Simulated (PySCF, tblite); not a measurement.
# C5H12: changes of charge, part 2 of 4

tblite 0.8.0 and PySCF 2.14.0. Atoms count from 0. Earlier steps stand in the parts before.

### Step 12. Single point (C5H12): PBE0-D3(BJ)/ma-def2-TZVP in acetonitrile

Geometry: PBE0-D3(BJ)/def2-SVP.

What the job is given:

```
{"job": {"kind": "sp", "xc": "PBE0", "basis": "ma-def2-TZVP", "d3": "d3bj", "grid": 2, "solvent": "acetonitrile"}, "charge": 0, "multiplicity": 1}
C     -2.545717    -0.271798     0.301006
C     -1.241238     0.429023     0.645226
C     -0.015803    -0.234529     0.032399
C      1.295950     0.459480     0.372411
C      2.513352    -0.209373    -0.245171
H     -3.412029     0.230893     0.757417
H     -2.710877    -0.295516    -0.788394
H     -2.543246    -1.315887     0.653922
H     -1.286356     1.481489     0.312770
H     -1.119731     0.469103     1.742440
H      0.032419    -1.288504     0.363603
H     -0.133372    -0.274741    -1.066434
H      1.243832     1.512431     0.042491
H      1.410377     0.497740     1.470444
H      2.443715    -0.228561    -1.344900
H      3.444577     0.314457     0.019365
H      2.611054    -1.253222     0.094596
```

Log:

```text
final grid: 120504 points
cycle   1  E = -197.5957715215  dE = -3.837e-05  |g| = 4.489e-03  |ddm| = 8.807e-02
cycle   2  E = -197.5957714998  dE =  2.164e-08  |g| = 4.623e-03  |ddm| = 1.257e-02
cycle   3  E = -197.5957768648  dE = -5.365e-06  |g| = 2.825e-04  |ddm| = 3.321e-03
cycle   4  E = -197.5957768860  dE = -2.123e-08  |g| = 5.474e-05  |ddm| = 8.658e-04
cycle   5  E = -197.5957768868  dE = -7.919e-10  |g| = 2.118e-05  |ddm| = 2.404e-04
converged SCF energy = -197.5957768868
```

Wall time 10 s (1 thread of Arm Neoverse V1, shared host); peak memory 0.87 GiB.

### Step 13. Single point (C₅H₁₂+ (doublet)): PBE0-D3(BJ)/ma-def2-TZVP in acetonitrile

Geometry: PBE0-D3(BJ)/def2-SVP.

What the job is given:

```
{"job": {"kind": "sp", "xc": "PBE0", "basis": "ma-def2-TZVP", "d3": "d3bj", "grid": 2, "solvent": "acetonitrile"}, "charge": 1, "multiplicity": 2}
C     -1.801231     0.333902     1.065764
C     -1.187142     0.072177    -0.258109
C      0.000686    -1.037876    -0.367599
C      1.138349    -0.416461     0.456880
C      1.837004     0.809172    -0.028665
H     -2.743861     0.894024     0.895990
H     -2.068523    -0.584080     1.608589
H     -1.190560     0.995175     1.700795
H     -1.846112    -0.546823    -0.916957
H     -0.841013     0.971583    -0.784512
H     -0.371214    -1.981855     0.053067
H      0.264929    -1.163619    -1.425992
H      0.898265    -0.397118     1.528859
H      1.788593    -1.330381     0.276183
H      1.277473     1.724646     0.233965
H      2.805754     0.914392     0.491932
H      2.031922     0.790267    -1.110297
```

Log:

```text
final grid: 120504 points
cycle   1  E = -197.3133395446  dE = -8.040e-04  |g| = 1.672e-02  |ddm| = 2.296e-01
cycle   2  E = -197.3132846815  dE =  5.486e-05  |g| = 2.034e-02  |ddm| = 3.648e-02
cycle   3  E = -197.3135021204  dE = -2.174e-04  |g| = 1.473e-03  |ddm| = 1.384e-02
cycle   4  E = -197.3135033433  dE = -1.223e-06  |g| = 6.078e-04  |ddm| = 2.399e-03
cycle   5  E = -197.3135035708  dE = -2.275e-07  |g| = 3.175e-04  |ddm| = 8.895e-04
cycle   6  E = -197.3135036404  dE = -6.964e-08  |g| = 7.362e-05  |ddm| = 3.801e-04
cycle   7  E = -197.3135036455  dE = -5.116e-09  |g| = 5.041e-05  |ddm| = 1.266e-04
converged SCF energy = -197.3135036455
```

Run time: 20 s. Hardware: 1 thread of Arm Neoverse V1, shared host; peak memory 0.87 GiB.

### Step 14. Changes of charge: PBE0-D3(BJ)/ma-def2-TZVP

This step combines the energies above: geometries from PBE0-D3(BJ)/def2-SVP, zero-point and thermal terms from GFN2-xTB.

What the job is given:

```
{"job": {"kind": "rx", "dirs": [1], "geom": {"xc": "PBE0", "basis": "def2-SVP", "d3": "d3bj", "grid": 1}, "level": {"xc": "PBE0", "basis": "ma-def2-TZVP", "d3": "d3bj", "solvents": ["acetonitrile"]}}, "charge": 0, "multiplicity": 1}
C     -2.545717    -0.271798     0.301006
C     -1.241238     0.429023     0.645226
C     -0.015803    -0.234529     0.032399
C      1.295950     0.459480     0.372411
C      2.513352    -0.209373    -0.245171
H     -3.412029     0.230893     0.757417
H     -2.710877    -0.295516    -0.788394
H     -2.543246    -1.315887     0.653922
H     -1.286356     1.481489     0.312770
H     -1.119731     0.469103     1.742440
H      0.032419    -1.288504     0.363603
H     -0.133372    -0.274741    -1.066434
H      1.243832     1.512431     0.042491
H      1.410377     0.497740     1.470444
H      2.443715    -0.228561    -1.344900
H      3.444577     0.314457     0.019365
H      2.611054    -1.253222     0.094596
```

Output (the driver's rows laid out field by field):

```text
ionisation and electron attachment, PBE0-D3(BJ)/ma-def2-TZVP // PBE0-D3(BJ)/def2-SVP

row 1
  change                  oxidation
  charge                  1
  multiplicity            2
  vertical_ev             10.8271
  vertical_s2             0.754
  formula                 C5H12
  kept                    yes
  pieces                  1
  point_group             C1
  faults                  imaginary_mode
  adiabatic_electronic_ev 10.0549
  adiabatic_ev            9.816
  free_energy_ev          9.7554
  s2                      0.754
  bonds_moved             1 2 1.522 1.629; 0 1 1.52 1.483; 3 13 1.105 1.136; 3 4 1.52 1.492
  spin_on                 1 C 0.271; 2 C 0.241; 3 C 0.197; 13 H 0.117
  charge_moved            13 H 0.124; 8 H 0.107; 1 C 0.09
  vertical_back_ev        9.0525
  relaxation_parent_ev    1.0024
  relaxation_ion_ev       0.7722
  reorganisation_ev       1.7746
  solution                solvent acetonitrile, absolute_potential_v 7.3815, solvation_parent_kj -3.23, solvation_ion_kj -232.27
```

Wall time 7.9 min (1 thread of Arm Neoverse V1, shared host); peak memory 0.87 GiB.

Energy taken up on oxidation, or given off on reduction (eV; adiabatic with zero-point energy):

| change | product | vertical | adiabatic | free energy | reorganisation | ⟨S²⟩ |
| --- | --- | --- | --- | --- | --- | --- |
| oxidation (multiplicity 2) | C5H12 | 10.83 | 9.82 | 9.76 | 1.77 | 0.75 |

On oxidation to multiplicity 2 charge changes most on H13 (+0.12 e), H8 (+0.11 e), C1 (+0.09 e); the spin sits on C1 (0.27), C2 (0.24), C3 (0.20); the bond C1–C2 goes from 1.522 to 1.629 Å; the absolute potential is 7.38 V in acetonitrile.

The driver flags rows whose values are rough: an imaginary mode (oxidation).

### Step 15. Single point (C₅H₁₂): OPBE/ma-def2-TZVP

Geometry: PBE0-D3(BJ)/def2-SVP.

The job, as its differences from that of step 14:

```diff
@@ -1,2 +1,2 @@
-{"job": {"kind": "rx", "dirs": [1], "geom": {"xc": "PBE0", "basis": "def2-SVP", "d3": "d3bj", "grid": 1}, "level": {"xc": "PBE0", "basis": "ma-def2-TZVP", "d3": "d3bj", "solvents": ["acetonitrile"]}}, "charge": 0, "multiplicity": 1}
+{"job": {"kind": "sp", "xc": "OPBE", "basis": "ma-def2-TZVP", "grid": 2}, "charge": 0, "multiplicity": 1}
 C     -2.545717    -0.271798     0.301006
```

Log:

```text
coarse grid: 12872 points
cycle   1  E = -197.6878467102  dE = -1.758e-02  |g| = 5.737e-01  |ddm| = 3.180e+00
cycle   2  E = -197.5576573815  dE =  1.302e-01  |g| = 8.985e-01  |ddm| = 2.424e+00
cycle   3  E = -197.7838206590  dE = -2.262e-01  |g| = 4.786e-02  |ddm| = 1.708e+00
cycle   4  E = -197.7841491518  dE = -3.285e-04  |g| = 3.309e-02  |ddm| = 9.854e-02
cycle   5  E = -197.7844073650  dE = -2.582e-04  |g| = 7.718e-03  |ddm| = 3.285e-02
cycle   6  E = -197.7844210985  dE = -1.373e-05  |g| = 1.223e-03  |ddm| = 1.303e-02
cycle   7  E = -197.7844214392  dE = -3.407e-07  |g| = 5.031e-04  |ddm| = 4.316e-03
final grid: 120504 points
cycle   8  E = -197.7528384063  dE = -2.153e-04  |g| = 9.613e-03  |ddm| = 2.419e-01
cycle   9  E = -197.7528081832  dE =  3.022e-05  |g| = 1.421e-02  |ddm| = 3.160e-02
cycle  10  E = -197.7528622940  dE = -5.411e-05  |g| = 6.392e-04  |ddm| = 1.601e-02
cycle  11  E = -197.7528623701  dE = -7.614e-08  |g| = 3.758e-04  |ddm| = 1.716e-03
cycle  12  E = -197.7528624040  dE = -3.393e-08  |g| = 8.744e-05  |ddm| = 4.880e-04
cycle  13  E = -197.7528624059  dE = -1.834e-09  |g| = 1.521e-05  |ddm| = 1.874e-04
converged SCF energy = -197.7528624059
```

Wall time 28 s (1 thread of Arm Neoverse V1, shared host); peak memory 0.51 GiB.

### Step 16. Single point (C5H12+ (doublet)): OPBE/ma-def2-TZVP

Geometry: PBE0-D3(BJ)/def2-SVP, that of another charge or spin state.

The job, as its differences from that of step 15:

```diff
@@ -1,2 +1,2 @@
-{"job": {"kind": "sp", "xc": "OPBE", "basis": "ma-def2-TZVP", "grid": 2}, "charge": 0, "multiplicity": 1}
+{"job": {"kind": "sp", "xc": "OPBE", "basis": "ma-def2-TZVP", "grid": 2}, "charge": 1, "multiplicity": 2}
 C     -2.545717    -0.271798     0.301006
```

Log:

```text
final grid: 120504 points
cycle   1  E = -197.3570525429  dE =  1.883e-02  |g| = 1.437e-01  |ddm| = 5.922e-01
cycle   2  E = -197.3262813183  dE =  3.077e-02  |g| = 2.786e-01  |ddm| = 6.945e-01
cycle   3  E = -197.3700990876  dE = -4.382e-02  |g| = 9.798e-02  |ddm| = 2.394e-01
cycle   4  E = -197.3677734975  dE =  2.326e-03  |g| = 9.242e-02  |ddm| = 1.306e-01
cycle   5  E = -197.3636712858  dE =  4.102e-03  |g| = 1.058e-01  |ddm| = 2.384e-01
cycle   6  E = -197.3746465391  dE = -1.098e-02  |g| = 4.177e-02  |ddm| = 1.761e-01
cycle   7  E = -197.3594692731  dE =  1.518e-02  |g| = 1.314e-01  |ddm| = 5.934e-01
cycle   8  E = -197.3604527502  dE = -9.835e-04  |g| = 1.253e-01  |ddm| = 2.353e-02
cycle   9  E = -197.3633165802  dE = -2.864e-03  |g| = 1.116e-01  |ddm| = 1.102e-01
cycle  10  E = -197.3597917865  dE =  3.525e-03  |g| = 1.295e-01  |ddm| = 1.242e-01
cycle  11  E = -197.3753276364  dE = -1.554e-02  |g| = 2.929e-02  |ddm| = 5.877e-01
cycle  12  E = -197.3618181383  dE =  1.351e-02  |g| = 1.186e-01  |ddm| = 5.688e-01
cycle  13  E = -197.3760990997  dE = -1.428e-02  |g| = 1.994e-02  |ddm| = 4.780e-01
cycle  14  E = -197.3747103205  dE =  1.389e-03  |g| = 4.380e-02  |ddm| = 1.703e-01
cycle  15  E = -197.3688878601  dE =  5.822e-03  |g| = 8.720e-02  |ddm| = 1.729e-01
cycle  16  E = -197.3664028155  dE =  2.485e-03  |g| = 1.006e-01  |ddm| = 5.657e-02
cycle  17  E = -197.3653090891  dE =  1.094e-03  |g| = 1.060e-01  |ddm| = 2.376e-02
cycle  18  E = -197.3636857326  dE =  1.623e-03  |g| = 1.118e-01  |ddm| = 5.328e-02
cycle  19  E = -197.3714906586  dE = -7.805e-03  |g| = 7.039e-02  |ddm| = 1.874e-01
cycle  20  E = -197.3741283671  dE = -2.638e-03  |g| = 5.285e-02  |ddm| = 1.216e-01
cycle  21  E = -197.3691255912  dE =  5.003e-03  |g| = 8.492e-02  |ddm| = 1.505e-01
cycle  22  E = -197.3708130082  dE = -1.687e-03  |g| = 6.744e-02  |ddm| = 3.715e-01
cycle  23  E = -197.3745750718  dE = -3.762e-03  |g| = 3.873e-02  |ddm| = 1.960e-01
cycle  24  E = -197.3764591245  dE = -1.884e-03  |g| = 5.840e-03  |ddm| = 7.636e-02
cycle  25  E = -197.3764587700  dE =  3.545e-07  |g| = 5.338e-03  |ddm| = 1.960e-02
cycle  26  E = -197.3764746907  dE = -1.592e-05  |g| = 4.568e-03  |ddm| = 1.665e-02
cycle  27  E = -197.3764764322  dE = -1.741e-06  |g| = 4.340e-03  |ddm| = 3.914e-03
cycle  28  E = -197.3764823858  dE = -5.954e-06  |g| = 3.416e-03  |ddm| = 5.915e-03
cycle  29  E = -197.3764857637  dE = -3.378e-06  |g| = 2.881e-03  |ddm| = 1.935e-03
cycle  30  E = -197.3764924578  dE = -6.694e-06  |g| = 1.370e-03  |ddm| = 9.187e-03
cycle  31  E = -197.3764935880  dE = -1.130e-06  |g| = 2.720e-04  |ddm| = 2.230e-03
cycle  32  E = -197.3764933873  dE =  2.007e-07  |g| = 4.730e-04  |ddm| = 1.038e-03
cycle  33  E = -197.3764936352  dE = -2.479e-07  |g| = 1.272e-04  |ddm| = 6.882e-04
cycle  34  E = -197.3764936279  dE =  7.250e-09  |g| = 1.439e-04  |ddm| = 4.981e-04
cycle  35  E = -197.3764936522  dE = -2.423e-08  |g| = 2.433e-05  |ddm| = 2.711e-04
cycle  36  E = -197.3764936526  dE = -4.667e-10  |g| = 7.856e-06  |ddm| = 6.330e-05
converged SCF energy = -197.3764936526
```

It took 5.2 min on 1 thread of Arm Neoverse V1, shared host; peak memory 0.54 GiB.

### Step 17. Single point (C5H12): OPBE/ma-def2-TZVP

Geometry: PBE0-D3(BJ)/def2-SVP, that of another charge or spin state.

What the job is given:

```
{"job": {"kind": "sp", "xc": "OPBE", "basis": "ma-def2-TZVP", "grid": 2}, "charge": 0, "multiplicity": 1}
C     -1.801231     0.333902     1.065764
C     -1.187142     0.072177    -0.258109
C      0.000686    -1.037876    -0.367599
C      1.138349    -0.416461     0.456880
C      1.837004     0.809172    -0.028665
H     -2.743861     0.894024     0.895990
H     -2.068523    -0.584080     1.608589
H     -1.190560     0.995175     1.700795
H     -1.846112    -0.546823    -0.916957
H     -0.841013     0.971583    -0.784512
H     -0.371214    -1.981855     0.053067
H      0.264929    -1.163619    -1.425992
H      0.898265    -0.397118     1.528859
H      1.788593    -1.330381     0.276183
H      1.277473     1.724646     0.233965
H      2.805754     0.914392     0.491932
H      2.031922     0.790267    -1.110297
```

Log:

```text
coarse grid: 12872 points
cycle   1  E = -197.6493317913  dE = -6.997e-03  |g| = 5.843e-01  |ddm| = 2.929e+00
cycle   2  E = -197.4875811053  dE =  1.618e-01  |g| = 9.698e-01  |ddm| = 2.380e+00
cycle   3  E = -197.7467529903  dE = -2.592e-01  |g| = 7.869e-02  |ddm| = 1.732e+00
cycle   4  E = -197.7479989408  dE = -1.246e-03  |g| = 3.667e-02  |ddm| = 1.283e-01
cycle   5  E = -197.7482987945  dE = -2.999e-04  |g| = 1.035e-02  |ddm| = 4.096e-02
cycle   6  E = -197.7483223082  dE = -2.351e-05  |g| = 2.661e-03  |ddm| = 1.182e-02
cycle   7  E = -197.7483237477  dE = -1.439e-06  |g| = 1.174e-03  |ddm| = 4.083e-03
final grid: 120504 points
cycle   8  E = -197.7159912201  dE = -2.279e-04  |g| = 9.984e-03  |ddm| = 2.085e-01
cycle   9  E = -197.7159553485  dE =  3.587e-05  |g| = 1.523e-02  |ddm| = 2.789e-02
cycle  10  E = -197.7160160416  dE = -6.069e-05  |g| = 1.317e-03  |ddm| = 1.592e-02
cycle  11  E = -197.7160164461  dE = -4.045e-07  |g| = 4.495e-04  |ddm| = 2.020e-03
cycle  12  E = -197.7160164914  dE = -4.532e-08  |g| = 1.392e-04  |ddm| = 5.830e-04
cycle  13  E = -197.7160164959  dE = -4.528e-09  |g| = 3.718e-05  |ddm| = 2.031e-04
converged SCF energy = -197.7160164959
```

It took 30 s on 1 thread of Arm Neoverse V1, shared host; peak memory 0.51 GiB.

### Step 18. Single point (C₅H₁₂+ (doublet)): OPBE/ma-def2-TZVP

Geometry: PBE0-D3(BJ)/def2-SVP.

The job, as its differences from that of step 17:

```diff
@@ -1,2 +1,2 @@
-{"job": {"kind": "sp", "xc": "OPBE", "basis": "ma-def2-TZVP", "grid": 2}, "charge": 0, "multiplicity": 1}
+{"job": {"kind": "sp", "xc": "OPBE", "basis": "ma-def2-TZVP", "grid": 2}, "charge": 1, "multiplicity": 2}
 C     -1.801231     0.333902     1.065764
```

Log:

```text
final grid: 120504 points
cycle   1  E = -197.2491883745  dE =  1.027e-01  |g| = 4.968e-01  |ddm| = 7.051e-01
cycle   2  E = -196.9420183541  dE =  3.072e-01  |g| = 8.858e-01  |ddm| = 1.112e+00
cycle   3  E = -197.3911178139  dE = -4.491e-01  |g| = 6.471e-02  |ddm| = 7.890e-01
cycle   4  E = -197.3921236182  dE = -1.006e-03  |g| = 5.360e-02  |ddm| = 1.157e-01
cycle   5  E = -197.3935282085  dE = -1.405e-03  |g| = 2.236e-02  |ddm| = 6.003e-02
cycle   6  E = -197.3938754800  dE = -3.473e-04  |g| = 6.492e-03  |ddm| = 2.792e-02
cycle   7  E = -197.3938996262  dE = -2.415e-05  |g| = 1.713e-03  |ddm| = 6.032e-03
cycle   8  E = -197.3939012431  dE = -1.617e-06  |g| = 5.500e-04  |ddm| = 2.127e-03
cycle   9  E = -197.3939014162  dE = -1.730e-07  |g| = 1.696e-04  |ddm| = 7.773e-04
cycle  10  E = -197.3939014299  dE = -1.375e-08  |g| = 7.638e-05  |ddm| = 2.084e-04
cycle  11  E = -197.3939014331  dE = -3.198e-09  |g| = 2.464e-05  |ddm| = 9.274e-05
converged SCF energy = -197.3939014331
```

Wall time 39 s (1 thread of Arm Neoverse V1, shared host); peak memory 0.52 GiB.

### Step 19. Changes of charge: OPBE/ma-def2-TZVP

This step combines the energies above: geometries from PBE0-D3(BJ)/def2-SVP, zero-point and thermal terms from GFN2-xTB.

What the job is given:

```
{"job": {"kind": "rx", "dirs": [1], "geom": {"xc": "PBE0", "basis": "def2-SVP", "d3": "d3bj", "grid": 1}, "level": {"xc": "OPBE", "basis": "ma-def2-TZVP"}}, "charge": 0, "multiplicity": 1}
C     -2.545717    -0.271798     0.301006
C     -1.241238     0.429023     0.645226
C     -0.015803    -0.234529     0.032399
C      1.295950     0.459480     0.372411
C      2.513352    -0.209373    -0.245171
H     -3.412029     0.230893     0.757417
H     -2.710877    -0.295516    -0.788394
H     -2.543246    -1.315887     0.653922
H     -1.286356     1.481489     0.312770
H     -1.119731     0.469103     1.742440
H      0.032419    -1.288504     0.363603
H     -0.133372    -0.274741    -1.066434
H      1.243832     1.512431     0.042491
H      1.410377     0.497740     1.470444
H      2.443715    -0.228561    -1.344900
H      3.444577     0.314457     0.019365
H      2.611054    -1.253222     0.094596
```

Output (the driver's rows laid out field by field):

```text
ionisation and electron attachment, OPBE/ma-def2-TZVP // PBE0-D3(BJ)/def2-SVP

row 1
  change                  oxidation
  charge                  1
  multiplicity            2
  vertical_ev             10.2415
  vertical_s2             0.751
  formula                 C5H12
  kept                    yes
  pieces                  1
  point_group             C1
  faults                  imaginary_mode
  adiabatic_electronic_ev 9.7678
  adiabatic_ev            9.5289
  free_energy_ev          9.4683
  s2                      0.752
  bonds_moved             1 2 1.522 1.629; 0 1 1.52 1.483; 3 13 1.105 1.136; 3 4 1.52 1.492
  spin_on                 1 C 0.249; 2 C 0.222; 3 C 0.191; 13 H 0.116
  charge_moved            13 H 0.124; 8 H 0.104; 1 C 0.081
  vertical_back_ev        8.7652
  relaxation_parent_ev    1.0026
  relaxation_ion_ev       0.4737
  reorganisation_ev       1.4763
```

It took 6.8 min on 1 thread of Arm Neoverse V1, shared host; peak memory 0.52 GiB.

Energy taken up on oxidation, or given off on reduction (eV; adiabatic with zero-point energy):

| change | product | vertical | adiabatic | free energy | reorganisation | ⟨S²⟩ |
| --- | --- | --- | --- | --- | --- | --- |
| oxidation (multiplicity 2) | C5H12 | 10.24 | 9.53 | 9.47 | 1.48 | 0.75 |

On oxidation to multiplicity 2 charge changes most on H13 (+0.12 e), H8 (+0.10 e), C1 (+0.08 e); the spin sits on C1 (0.25), C2 (0.22), C3 (0.19); the bond C1–C2 goes from 1.522 to 1.629 Å.

The driver flags rows whose values are rough: an imaginary mode (oxidation).

### Step 20. Single point (C₅H₁₂): PBE0-D3(BJ)/aug-pcseg-1

Geometry: PBE0-D3(BJ)/def2-SVP.

The job, as its differences from that of step 19:

```diff
@@ -1,2 +1,2 @@
-{"job": {"kind": "rx", "dirs": [1], "geom": {"xc": "PBE0", "basis": "def2-SVP", "d3": "d3bj", "grid": 1}, "level": {"xc": "OPBE", "basis": "ma-def2-TZVP"}}, "charge": 0, "multiplicity": 1}
+{"job": {"kind": "sp", "xc": "PBE0", "basis": "aug-pcseg-1", "d3": "d3bj", "grid": 2}, "charge": 0, "multiplicity": 1}
 C     -2.545717    -0.271798     0.301006
```

Log:

```text
coarse grid: 12872 points
cycle   1  E = -197.4170832027  dE =  1.401e-01  |g| = 3.896e-01  |ddm| = 7.323e+00
cycle   2  E = -197.4071400544  dE =  9.943e-03  |g| = 4.440e-01  |ddm| = 2.251e+00
cycle   3  E = -197.4609644541  dE = -5.382e-02  |g| = 1.938e-02  |ddm| = 1.195e+00
cycle   4  E = -197.4610223441  dE = -5.789e-05  |g| = 1.244e-02  |ddm| = 1.458e-01
cycle   5  E = -197.4610596864  dE = -3.734e-05  |g| = 2.970e-03  |ddm| = 3.728e-02
cycle   6  E = -197.4610618240  dE = -2.138e-06  |g| = 3.157e-04  |ddm| = 9.291e-03
final grid: 120504 points
cycle   7  E = -197.4930405508  dE = -3.521e-05  |g| = 8.124e-03  |ddm| = 1.615e-01
cycle   8  E = -197.4930349951  dE =  5.556e-06  |g| = 9.367e-03  |ddm| = 4.587e-02
cycle   9  E = -197.4930585468  dE = -2.355e-05  |g| = 2.690e-04  |ddm| = 2.632e-02
cycle  10  E = -197.4930585607  dE = -1.391e-08  |g| = 1.494e-04  |ddm| = 1.687e-03
cycle  11  E = -197.4930585662  dE = -5.510e-09  |g| = 2.599e-05  |ddm| = 3.632e-04
converged SCF energy = -197.4930585662
```

Wall time 10 s (1 thread of Arm Neoverse V1, shared host); peak memory 0.67 GiB.

### Step 21. Single point (C₅H₁₂+ (doublet)): PBE0-D3(BJ)/aug-pcseg-1

Geometry: PBE0-D3(BJ)/def2-SVP, that of another charge or spin state.

The job, as its differences from that of step 20:

```diff
@@ -1,2 +1,2 @@
-{"job": {"kind": "sp", "xc": "PBE0", "basis": "aug-pcseg-1", "d3": "d3bj", "grid": 2}, "charge": 0, "multiplicity": 1}
+{"job": {"kind": "sp", "xc": "PBE0", "basis": "aug-pcseg-1", "d3": "d3bj", "grid": 2}, "charge": 1, "multiplicity": 2}
 C     -2.545717    -0.271798     0.301006
```

Log:

```text
final grid: 120504 points
cycle   1  E = -197.0935158697  dE = -8.157e-08  |g| = 7.067e-05  |ddm| = 1.160e-03
cycle   2  E = -197.0935159651  dE = -9.536e-08  |g| = 7.692e-05  |ddm| = 1.254e-03
cycle   3  E = -197.0935159162  dE =  4.889e-08  |g| = 7.787e-05  |ddm| = 6.268e-04
cycle   4  E = -197.0935153323  dE =  5.838e-07  |g| = 4.047e-05  |ddm| = 1.282e-02
cycle   5  E = -197.0935153106  dE =  2.172e-08  |g| = 1.321e-05  |ddm| = 2.664e-03
cycle   6  E = -197.0935153106  dE =  1.705e-13  |g| = 8.451e-06  |ddm| = 1.407e-04
converged SCF energy = -197.0935153106
```

It took 1.7 min on 1 thread of Arm Neoverse V1, shared host; peak memory 0.73 GiB.

### Step 22. Single point (C5H12): PBE0-D3(BJ)/aug-pcseg-1

Geometry: PBE0-D3(BJ)/def2-SVP, that of another charge or spin state.

What the job is given:

```
{"job": {"kind": "sp", "xc": "PBE0", "basis": "aug-pcseg-1", "d3": "d3bj", "grid": 2}, "charge": 0, "multiplicity": 1}
C     -1.801231     0.333902     1.065764
C     -1.187142     0.072177    -0.258109
C      0.000686    -1.037876    -0.367599
C      1.138349    -0.416461     0.456880
C      1.837004     0.809172    -0.028665
H     -2.743861     0.894024     0.895990
H     -2.068523    -0.584080     1.608589
H     -1.190560     0.995175     1.700795
H     -1.846112    -0.546823    -0.916957
H     -0.841013     0.971583    -0.784512
H     -0.371214    -1.981855     0.053067
H      0.264929    -1.163619    -1.425992
H      0.898265    -0.397118     1.528859
H      1.788593    -1.330381     0.276183
H      1.277473     1.724646     0.233965
H      2.805754     0.914392     0.491932
H      2.031922     0.790267    -1.110297
```

Log:

```text
coarse grid: 12872 points
cycle   1  E = -197.3786050437  dE =  1.468e-01  |g| = 3.999e-01  |ddm| = 6.696e+00
cycle   2  E = -197.3609162935  dE =  1.769e-02  |g| = 4.852e-01  |ddm| = 1.959e+00
cycle   3  E = -197.4243578168  dE = -6.344e-02  |g| = 3.383e-02  |ddm| = 1.090e+00
cycle   4  E = -197.4245807360  dE = -2.229e-04  |g| = 1.600e-02  |ddm| = 1.458e-01
cycle   5  E = -197.4246409170  dE = -6.018e-05  |g| = 3.856e-03  |ddm| = 3.676e-02
cycle   6  E = -197.4246443944  dE = -3.477e-06  |g| = 7.349e-04  |ddm| = 1.097e-02
final grid: 120504 points
cycle   7  E = -197.4563961852  dE = -4.471e-05  |g| = 8.097e-03  |ddm| = 1.889e-01
cycle   8  E = -197.4563887731  dE =  7.412e-06  |g| = 9.699e-03  |ddm| = 3.632e-02
cycle   9  E = -197.4564137905  dE = -2.502e-05  |g| = 5.601e-04  |ddm| = 2.184e-02
cycle  10  E = -197.4564138638  dE = -7.334e-08  |g| = 1.639e-04  |ddm| = 2.234e-03
cycle  11  E = -197.4564138699  dE = -6.128e-09  |g| = 4.832e-05  |ddm| = 3.767e-04
converged SCF energy = -197.4564138699
```

Wall time 10 s (1 thread of Arm Neoverse V1, shared host); peak memory 0.66 GiB.

[end of part 2 of 4]
